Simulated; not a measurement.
Job for the program: R-wB97M-V/def2-TZVPPD on CH3Cl (SMILES CCl) with ghost functions, monomers drawn apart or pushed together. Files ending in .json are basis or fitting sets from the Basis Set Exchange.

Input:
```yaml
crystal:
  periodic: [false, false, false]
  atoms:
    - {symbol: C, position_ang: [0.43798334, 0.30747458, 4.35081769]}
    - {symbol: Cl, position_ang: [-0.82138606, -0.96028706, 4.16704726]}
    - {symbol: H, position_ang: [0.00608828, 1.13642910, 4.90338814]}
    - {symbol: H, position_ang: [1.27337232, -0.12135736, 4.89603593]}
    - {symbol: H, position_ang: [0.74366931, 0.62162690, 3.35774680]}
basis:
  gaussian:
    orbitals: def2-TZVPPD.json
    ghost_atoms:
      - {symbol: C, position_ang: [0.54158541, -0.47513715, 0.21440206]}
      - {symbol: C, position_ang: [-0.39644416, 0.46075376, 0.22515610]}
      - {symbol: H, position_ang: [0.53829570, -1.28306080, 0.93615322]}
      - {symbol: H, position_ang: [1.34178418, -0.47278051, -0.51613677]}
      - {symbol: H, position_ang: [-0.40370765, 1.26947999, -0.49598543]}
      - {symbol: H, position_ang: [-1.19576630, 0.44792732, 0.95627562]}
hamiltonian:
  xc: {name: wB97M-V}
scf: {lower_state_search: off}
```

Output:

```
WARN dft: RAYON_NUM_THREADS=1 ignored (pool sized by the plan → 1); use --threads N
Functional definition: wB97M-V
these checks for a lower state are left out or cut short: stability, starts, cluster_reference, orbital_swaps, neighbouring_geometries, increment
integrals: 0.26 GiB planned
1198 factors; their error is unknown
integrals: 0.30 GiB planned
376 factors; integrals over basis functions are off by at most 3.2e-5 eV
mean field: 1.97 GiB planned
mean field evaluation 1: about -13607.0878 eV, gradient 2.1e1 eV
mean field evaluation 2: about -13607.6333 eV, gradient 1.4e1 eV
mean field evaluation 4: about -13608.0557 eV, gradient 4.7e-1 eV
mean field evaluation 8: about -13608.0664 eV, gradient 4.2e-1 eV
mean field evaluation 16: about -13608.0667 eV, gradient 1.2e-5 eV
mean field -13608.06666771 eV, -500.0872261593 hartree, gradient 8.1e-7 eV, S^2 0.000000; 0 other end points of the search recorded, 0 dependent functions left out
reference -13608.06673136 eV, -500.0872284984 hartree; 13, 13 occupied and 268, 268 virtual orbitals, 1198 factors
Total energy: -13608.06673136 eV, -500.0872284984 hartree
Checks for a lower state left out: stability, starts, cluster_reference, orbital_swaps, neighbouring_geometries, increment
```

The run converged.

Cost: roughly 15 core-seconds.
